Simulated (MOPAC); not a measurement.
# C3H2O3 (vinylene carbonate) at PM6-D3H4, part 2 of 2

MOPAC 23.2.5.

### 3 The doublet cation: a single-point energy at PM6-D3H4

The input, c3h2o3.mop:

```
PM6-D3H4 1SCF CHARGE=1 DISP AUX(PRECISION=9) THREADS=1
C3H2O3 energy

O     -0.946976 1    -0.365606 1     2.304166 1
C     -0.501212 1    -0.193441 1     1.218210 1
O     -0.974920 1    -0.767288 1     0.023037 1
C     -0.155282 1    -0.292318 1    -1.018877 1
C      0.779837 1     0.533361 1    -0.503628 1
O      0.598604 1     0.622223 1     0.889902 1
H     -0.427061 1    -0.667942 1    -1.982899 1
H      1.597361 1     1.119573 1    -0.867572 1
```

Launch:

```sh
$ mopac c3h2o3.mop
```

c3h2o3.out:

```text
MOPAC v23.2.5
PM6-D3H4 CALCULATION RESULTS

 *  PM6-D3H4   - CORRECT DISPERSION AND HYDROGEN BOND TERMS USING THE D3H4 METHOD
 *
 *
 *
 *                 CHARGE ON SYSTEM = +1
 *
 *
 *
 *  1SCF       - DO 1 SCF AND THEN STOP
 *  THREADS=1  - MULTI-THREADING NOT USED
 *  AUX        - OUTPUT AUXILIARY INFORMATION
 *  DISP       - PRINT DISPERSION AND HYDROGEN BOND ENERGIES
PM6-D3H4 1SCF CHARGE=1 DISP AUX(PRECISION=9) THREADS=1
 C3H2O3 energy

   ATOM   CHEMICAL          X               Y               Z
  NUMBER   SYMBOL      (ANGSTROMS)     (ANGSTROMS)     (ANGSTROMS)

     1       O         -0.94697600  *  -0.36560600  *   2.30416600  *
     2       C         -0.50121200  *  -0.19344100  *   1.21821000  *
     3       O         -0.97492000  *  -0.76728800  *   0.02303700  *
     4       C         -0.15528200  *  -0.29231800  *  -1.01887700  *
     5       C          0.77983700  *   0.53336100  *  -0.50362800  *
     6       O          0.59860400  *   0.62222300  *   0.88990200  *
     7       H         -0.42706100  *  -0.66794200  *  -1.98289900  *
     8       H          1.59736100  *   1.11957300  *  -0.86757200  *

          CARTESIAN COORDINATES

    NO.       ATOM           X           Y           Z

     1         O         -0.9470     -0.3656      2.3042
     2         C         -0.5012     -0.1934      1.2182
     3         O         -0.9749     -0.7673      0.0230
     4         C         -0.1553     -0.2923     -1.0189
     5         C          0.7798      0.5334     -0.5036
     6         O          0.5986      0.6222      0.8899
     7         H         -0.4271     -0.6679     -1.9829
     8         H          1.5974      1.1196     -0.8676

           Empirical Formula: C3 H2 O3  =     8 atoms

      MOLECULAR POINT GROUP   :   C2v

          UHF CALCULATION, NO. OF ALPHA ELECTRONS =   16
                           NO. OF BETA  ELECTRONS =   15

 -------------------------------------------------------------------------------
 PM6-D3H4 1SCF CHARGE=1 DISP AUX(PRECISION=9) THREADS=1
 C3H2O3 energy

     1SCF WAS SPECIFIED, SO BFGS WAS NOT USED
     SCF FIELD WAS ACHIEVED

                              PM6-D3H4 CALCULATION

          FINAL HEAT OF FORMATION =        137.01802 KCAL/MOL =     573.28339 KJ/MOL

          TOTAL ENERGY            =     -29010.54842 KCAL/MOL = ELECTRONIC ENERGY + CORE-CORE REPULSION
          ENERGY OF ATOMS         =      29148.04050 KCAL/MOL
                              SUM =        137.49208 KCAL/MOL
          DISPERSION ENERGY       =         -0.48044 KCAL/MOL
          H - H CORRECTION ENERGY =          0.00639 KCAL/MOL
                              SUM =        137.01802 KCAL/MOL = FINAL HEAT OF FORMATION

          TOTAL ENERGY            =      -1258.01645 EV
          ELECTRONIC ENERGY       =      -3975.78010 EV
          CORE-CORE REPULSION     =       2717.76366 EV
          COSMO AREA              =        103.41 SQUARE ANGSTROMS
          COSMO VOLUME            =         88.36 CUBIC ANGSTROMS

          IONIZATION POTENTIAL    =         17.198699 EV
          ALPHA SOMO LUMO (EV)    =        -17.199 -7.340
          BETA  SOMO LUMO (EV)    =        -17.664 -9.637
          NO. OF ALPHA ELECTRONS  =         16
          NO. OF BETA  ELECTRONS  =         15
          MOLECULAR WEIGHT        =         86.0470         POINT GROUP:  C2v

          MOLECULAR DIMENSIONS (Angstroms)

            Atom       Atom       Distance
            H     7    O     1     4.32905
            H     8    O     3     3.13820
            O     6    H     7     0.00034

          SCF CALCULATIONS        =          1

          WALL-CLOCK TIME         =      0.016 SECONDS
          COMPUTATION TIME        =      0.014 SECONDS

   ATOM   CHEMICAL          X               Y               Z
  NUMBER   SYMBOL      (ANGSTROMS)     (ANGSTROMS)     (ANGSTROMS)

     1       O         -0.94697600  *  -0.36560600  *   2.30416600  *
     2       C         -0.50121200  *  -0.19344100  *   1.21821000  *
     3       O         -0.97492000  *  -0.76728800  *   0.02303700  *
     4       C         -0.15528200  *  -0.29231800  *  -1.01887700  *
     5       C          0.77983700  *   0.53336100  *  -0.50362800  *
     6       O          0.59860400  *   0.62222300  *   0.88990200  *
     7       H         -0.42706100  *  -0.66794200  *  -1.98289900  *
     8       H          1.59736100  *   1.11957300  *  -0.86757200  *

                             CARTESIAN COORDINATES

   1    O       -0.946976000    -0.365606000     2.304166000
   2    C       -0.501212000    -0.193441000     1.218210000
   3    O       -0.974920000    -0.767288000     0.023037000
   4    C       -0.155282000    -0.292318000    -1.018877000
   5    C        0.779837000     0.533361000    -0.503628000
   6    O        0.598604000     0.622223000     0.889902000
   7    H       -0.427061000    -0.667942000    -1.982899000
   8    H        1.597361000     1.119573000    -0.867572000

           Empirical Formula: C3 H2 O3  =     8 atoms

      MOLECULAR POINT GROUP   :   C2v

          ALPHA EIGENVALUES
 -41.15327 -39.77183 -38.14804 -34.20221 -30.10071 -30.04962 -24.83640 -24.26980
 -23.86241 -22.99710 -21.42232 -21.05817 -20.59137 -20.55405 -18.03271 -17.19870
  -7.34022  -6.47465  -5.85195  -5.64716  -4.92911  -3.81116  -2.86476  -2.23884
  -1.56741  -1.49836

           BETA EIGENVALUES
 -40.61551 -39.23363 -37.40692 -33.80270 -29.87312 -29.74251 -24.59176 -23.69136
 -23.48848 -22.67726 -21.16593 -20.77593 -19.47661 -19.26059 -17.66428  -9.63715
  -6.21613  -6.20463  -5.41080  -5.40319  -4.72257  -3.75435  -2.72240  -2.03350
  -1.51209  -1.42350

              NET ATOMIC CHARGES AND DIPOLE CONTRIBUTIONS

  ATOM NO.   TYPE          CHARGE      No. of ELECS.   s-Pop       p-Pop
    1          O          -0.083525        6.0835     1.86041     4.22311
    2          C           0.535736        3.4643     1.09512     2.36915
    3          O          -0.138240        6.1382     1.87479     4.26345
    4          C           0.149252        3.8507     1.17364     2.67711
    5          C           0.149188        3.8508     1.17362     2.67719
    6          O          -0.138196        6.1382     1.87483     4.26337
    7          H           0.262878        0.7371     0.73712
    8          H           0.262906        0.7371     0.73709
 DIPOLE           X         Y         Z       TOTAL
 POINT-CHG.     2.299     0.887    -5.595     6.114
 HYBRID        -0.205    -0.079     0.499     0.546
 SUM            2.094     0.808    -5.096     5.568

          ATOMIC ORBITAL ELECTRON POPULATIONS

     Atom    s        px        py        pz
    1  O   1.86041   1.49483   1.47882   1.24947
    2  C   1.09512   0.77950   0.77412   0.81552
    3  O   1.87479   1.46892   1.54300   1.25153
    4  C   1.17364   0.84177   0.85185   0.98349
    5  C   1.17362   0.97007   0.89553   0.81159
    6  O   1.87483   1.46140   1.54033   1.26164
    7  H   0.73712
    8  H   0.73709

                    (SZ)    =    0.500000
                    (S**2)  =    0.767511

          ATOMIC ORBITAL SPIN POPULATIONS

    Atom   Total    s     px     py     pz
         Atomic
    1  O  0.1934  0.004  0.071  0.108  0.010
    2  C -0.1187 -0.012 -0.039 -0.053 -0.015
    3  O  0.1863  0.004  0.067  0.104  0.012
    4  C  0.2849  0.002  0.106  0.172  0.005
    5  C  0.2844  0.002  0.110  0.173 -0.001
    6  O  0.1867  0.004  0.070  0.105  0.008
    7  H -0.0085 -0.009
    8  H -0.0085 -0.008

 *                    *
 * JOB ENDED NORMALLY *
 *                    *

 TOTAL JOB TIME:             0.02 SECONDS

 == MOPAC DONE ==
```

It took 0.04 s on 1 thread of AMD EPYC 7R13 (Zen 3), shared host.

### 4 Summary of results

What follows sums up all 2 parts.

At PM6-D3H4:

| quantity | value |
| --- | --- |
| run 2, PM6-D3H4: heat of formation | -93.7 kcal/mol |
| run 2, PM6-D3H4: lowest harmonic wavenumber | 226 cm⁻¹ |
| run 2, PM6-D3H4: highest harmonic wavenumber | 2773 cm⁻¹ |
| run 2, PM6-D3H4: zero-point energy | 122.5 kJ/mol |
| doublet cation: total energy | -46.23125 Eh |
| doublet cation: HOMO energy (over α and β) | -17.20 eV |
| doublet cation: LUMO energy (over α and β) | -9.64 eV |
| doublet cation: dispersion energy | -2.01 kJ/mol |
| doublet cation: heat of formation | 137.0 kcal/mol |
| doublet cation: ⟨S²⟩ | 0.768 |
| vertical ionisation energy (to the doublet cation) | 10.004 eV |

What this shows: The vertical ionisation energy comes to 10.00 eV (965 kJ/mol). All 18 modes (run 2, PM6-D3H4) are real, so the shape is a minimum at this level.
